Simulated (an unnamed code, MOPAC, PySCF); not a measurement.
Species: CF$_{3}$, charge -1, multiplicity 1. SMILES: F[C-](F)F
Structure (B3LYP-D3(BJ)/def2-TZVP (unnamed code) minimum search):
```
C
F 1 1.4384
F 1 1.4384 2 99.58
F 1 1.4384 2 99.58 3 101.52
```
Charge -1, spin multiplicity 1.

Unscaled harmonic wavenumbers (cm⁻¹) in rising order, each level at the stationary point that it reaches from this structure (no distance between atoms moves by over 0.3 Å); the order of modes can differ between levels, and a negative number is imaginary. B3LYP-D3(BJ)/def2-TZVP (PySCF, at the structure above): 438, 438, 599, 743, 743, 986.

PM3 (MOPAC): 494, 494, 659, 1337, 1414, 1414. Zero-point energy 8.3 against 5.6 kcal/mol; where all levels lie over 400 cm⁻¹, the wavenumbers are on average 1.416 times those of B3LYP-D3(BJ)/def2-TZVP.

HF/3-21G (unnamed code): 474, 474, 645, 956, 956, 1135. Zero-point energy 6.6 against 5.6 kcal/mol; where all levels lie over 400 cm⁻¹, the wavenumbers are on average 1.161 times those of B3LYP-D3(BJ)/def2-TZVP.
